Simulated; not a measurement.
Cs2SnBr6 (Fm-3m, No. 225; structure not from a measured cell), treated with HSE06 (plane waves, PAW).

Run with plane-wave cutoff 460 eV, 4×4×4 k mesh, Fermi–Dirac smearing 0.01 eV, scalar-relativistic PAW data made under PBE.

Cell (relaxed with PBEsol):

Space group Fm-3m (No. 225); a = b = c = 10.808 Å, α = β = γ = 90.00°

| atom | site | symmetry | x | y | z |
|---|---|---|---|---|---|
| Cs | 8c | -43m | 0.2500 | 0.2500 | 0.2500 |
| Sn | 4a | m-3m | 0.0000 | 0.0000 | 0.0000 |
| Br | 24e | 4m.m | 0.0000 | 0.0000 | 0.2426 |
(The calculation used a cell of 9 atoms; values per cell refer to that cell.)

Problem. Predict the band gap.

Solution. 
- band gap = 2.40 eV (on the SCF k mesh)

Note: cell and atoms aren't relaxed at this level (pressure 0.8 GPa); this cubic structure (K2PtCl6 type) is the room-temperature phase, and symmetry holds it in the calculation.

Spin–orbit coupling is not included.

Computed values are for the static lattice.
